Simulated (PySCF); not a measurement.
Isomers of C5H9N, mass 83.073 u with the commonest isotopes. Method: CAM-B3LYP/def2-SVPD in PySCF (dipole) on a GFN2-xTB geometry, gas phase. One conformer each, none proved a minimum here; rigid rotors.

Question: Order these by dipole moment, smallest first.
A. `[CH2:1]=[N:2][CH:3]1[CH2:4][CH2:5][CH2:6]1` with C1–N2–C3–C4 130°, N2–C3–C4–C5 128°, C3–C4–C5–C6 -12°, C4–C5–C6–C3 12°, N2–C3–C6–C5 -128°
B. `[CH:1]#[C:2][CH2:3][C@H:4]([CH3:5])[NH2:6]` with C2–C3–C4–C5 -172°, C3–C4–N6–H -57° and -177°
C. `[CH:1]#[C:2][C@H:3]([CH3:4])[NH:5][CH3:6]` with C2–C3–N5–C6 -64°
D. `[CH:1]#[C:2][CH2:3][N:4]([CH3:5])[CH3:6]` with C2–C3–N4–C5 -64°
E. `[CH3:1][N:2]([CH3:3])[C:4]1=[CH:5][CH2:6]1` with C1–N2–C4–C5 20°
F. `[CH:1]1=[N:2][CH2:3][CH2:4][CH2:5][CH2:6]1` with C1–N2–C3–C4 16°, N2–C3–C4–C5 -46°, C3–C4–C5–C6 60°, C4–C5–C6–C1 -45° (1-piperideine)
G. `[NH:1]=[C:2]1[CH2:3][CH2:4][CH2:5][CH2:6]1` with N1–C2–C3–C4 169°, C2–C3–C4–C5 31°, C3–C4–C5–C6 -39°, C4–C5–C6–C2 32°

Answer: C (0.49 D), D (0.97 D), B (1.17 D), A (1.37 D), E (1.99 D), F (2.19 D), G (2.50 D).

Question: Order these by out-of-plane moment Σ m c² = (Ia + Ib − Ic)/2, smallest first.
A. `[H]/[N:6]=[CH:5]/[CH2:4]/[CH:3]=[CH:2]/[CH3:1]` with C2–C3–C4–C5 111°, C3–C4–C5–N6 118°
B. `[CH:1]#[C:2][CH2:3][N:4]([CH3:5])[CH3:6]` with C2–C3–N4–C5 -64°
C. `[CH3:1][N:2]([CH3:3])[C:4]1=[CH:5][CH2:6]1` with C1–N2–C4–C5 20°
D. `[CH:1]1=[N:2][CH2:3][CH2:4][CH2:5][CH2:6]1` with C1–N2–C3–C4 16°, N2–C3–C4–C5 -46°, C3–C4–C5–C6 60°, C4–C5–C6–C1 -45°
E. `[CH2:1]=[N:2][CH:3]1[CH2:4][CH2:5][CH2:6]1` with C1–N2–C3–C4 130°, N2–C3–C4–C5 128°, C3–C4–C5–C6 -12°, C4–C5–C6–C3 12°, N2–C3–C6–C5 -128°
F. `[NH:1]=[C:2]1[CH2:3][CH2:4][CH2:5][CH2:6]1` with N1–C2–C3–C4 169°, C2–C3–C4–C5 31°, C3–C4–C5–C6 -39°, C4–C5–C6–C2 32°
G. `[CH:1]#[C:2][C@H:3]([CH3:4])[NH:5][CH3:6]` with C2–C3–N5–C6 -64°

Answer: C (5.54 u·Å²), F (8.56 u·Å²), B (9.66 u·Å²), D (10.17 u·Å²), G (10.96 u·Å²), E (12.89 u·Å²), A (13.25 u·Å²).

Question: Order these by rotational constant C, smallest first.
A. `[CH2:1]=[N:2][CH:3]1[CH2:4][CH2:5][CH2:6]1` with C1–N2–C3–C4 130°, N2–C3–C4–C5 128°, C3–C4–C5–C6 -12°, C4–C5–C6–C3 12°, N2–C3–C6–C5 -128°
B. `[H]/[N:6]=[CH:5]/[CH2:4]/[CH:3]=[CH:2]/[CH3:1]` with C2–C3–C4–C5 111°, C3–C4–C5–N6 118°
C. `[CH:1]#[C:2][C@H:3]([CH3:4])[NH:5][CH3:6]` with C2–C3–N5–C6 -64°
D. `[CH:1]#[C:2][CH2:3][N:4]([CH3:5])[CH3:6]` with C2–C3–N4–C5 -64° (3-dimethylamino-1-propyne)
E. `[CH3:1][N:2]([CH3:3])[C:4]1=[CH:5][CH2:6]1` with C1–N2–C4–C5 20°
F. `[NH:1]=[C:2]1[CH2:3][CH2:4][CH2:5][CH2:6]1` with N1–C2–C3–C4 169°, C2–C3–C4–C5 31°, C3–C4–C5–C6 -39°, C4–C5–C6–C2 32°
G. `[CH:1]#[C:2][CH2:3][C@H:4]([CH3:5])[NH2:6]` with C2–C3–C4–C5 -172°, C3–C4–N6–H -57° and -177°
H. `[CH:1]1=[N:2][CH2:3][CH2:4][CH2:5][CH2:6]1` with C1–N2–C3–C4 16°, N2–C3–C4–C5 -46°, C3–C4–C5–C6 60°, C4–C5–C6–C1 -45°

Answer: B (1368 MHz), G (1799 MHz), D (1861 MHz), C (1986 MHz), E (2083 MHz), A (2132 MHz), F (2423 MHz), H (2693 MHz).

```json
{"SMILES": "C=NC1CCC1", "point group": "Cs", "Ia (u·Å²)": "52.43", "Ib (u·Å²)": "210.39", "Ic (u·Å²)": "237.04", "κ": "-0.93", "μa (D)": "0.24", "μb (D)": "0.01", "μc (D)": "1.35"}
{"SMILES": "C1=NCCCC1", "point group": "C1", "Ia (u·Å²)": "102.05", "Ib (u·Å²)": "105.97", "Ic (u·Å²)": "187.68", "κ": "0.84", "μa (D)": "2.06", "μb (D)": "0.76", "μc (D)": "0.09"}
{"SMILES": "C#C[C@H](C)NC", "point group": "C1", "Ia (u·Å²)": "120.11", "Ib (u·Å²)": "156.25", "Ic (u·Å²)": "254.45", "κ": "0.12", "μa (D)": "0.19", "μb (D)": "0.38", "μc (D)": "0.24"}
{"SMILES": "C#CCN(C)C", "point group": "C1", "Ia (u·Å²)": "61.75", "Ib (u·Å²)": "229.10", "Ic (u·Å²)": "271.54", "κ": "-0.89", "μa (D)": "0.69", "μb (D)": "0.10", "μc (D)": "0.67"}
{"SMILES": "C#CC[C@H](C)N", "point group": "C1", "Ia (u·Å²)": "64.78", "Ib (u·Å²)": "238.45", "Ic (u·Å²)": "280.91", "κ": "-0.89", "μa (D)": "0.40", "μb (D)": "0.02", "μc (D)": "1.10"}
{"SMILES": "N=C1CCCC1", "point group": "–", "Ia (u·Å²)": "75.66", "Ib (u·Å²)": "150.01", "Ic (u·Å²)": "208.54", "κ": "-0.56", "μa (D)": "2.08", "μb (D)": "1.38", "μc (D)": "0.10"}
{"SMILES": "CN(C)C1=CC1", "point group": "–", "Ia (u·Å²)": "76.08", "Ib (u·Å²)": "177.66", "Ic (u·Å²)": "242.67", "κ": "-0.67", "μa (D)": "1.97", "μb (D)": "0.03", "μc (D)": "0.25"}
{"SMILES": "[H]/N=C/C/C=C/C", "point group": "C1", "Ia (u·Å²)": "36.60", "Ib (u·Å²)": "359.30", "Ic (u·Å²)": "369.40", "κ": "-0.99", "μa (D)": "1.39", "μb (D)": "0.49", "μc (D)": "1.55"}
```

Run times: 8 timed runs behind this (TDDFT CAM-B3LYP/def2-SVPD; inputs of 15 atoms) took 26 s to 2.5 min of wall time each (median 37 s), on one thread of various Arm Neoverse and Intel Xeon processors (where recorded). Some hosts were shared with other jobs.
